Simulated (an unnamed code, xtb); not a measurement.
One start, two levels: C2F4 (intended: SMILES FC(F)=C(F)F), all coordinates scaled by 1.40.

```xyz
6

F      1.1541    -0.7459     2.0951
C     -0.0363    -0.7035     0.6120
F     -1.3013    -2.1060     0.3859
C      0.0363     0.7035    -0.6120
F     -1.1541     0.7459    -2.0951
F      1.3013     2.1060    -0.3859
```
Charge 0, spin multiplicity 1.

With GFN2-xTB in xtb the first stationary point (minimum) lies 1475.1 kJ/mol below the start; the intended bonds are there; point group D2h.

Task: What does PBE0-D3(BJ)/def2-TZVP, restricted as run in the unnamed code give from the same start?

Result: The same connectivity: the first stationary point (minimum) lies 1606.0 kJ/mol below the start; the intended bonds are there; point group D2h.
Bond lengths (Å): F1–C2 1.310, C2–F3 1.310, C2–C4 1.320, C4–F5 1.310, C4–F6 1.310; angles (°): F1–C2–F3 113.3, F1–C2–C4 123.4, F3–C2–C4 123.4, C2–C4–F5 123.4, C2–C4–F6 123.4, F5–C4–F6 113.3.  Bonds are judged by distance (1.2 times the sum of covalent radii, 1.32 for bridging hydrogen, 1.5 where pieces are held stiffly; atoms across a flat four-ring of two O, N, S or halogen bridges, and doubly bridged s-block atoms, are not joined).
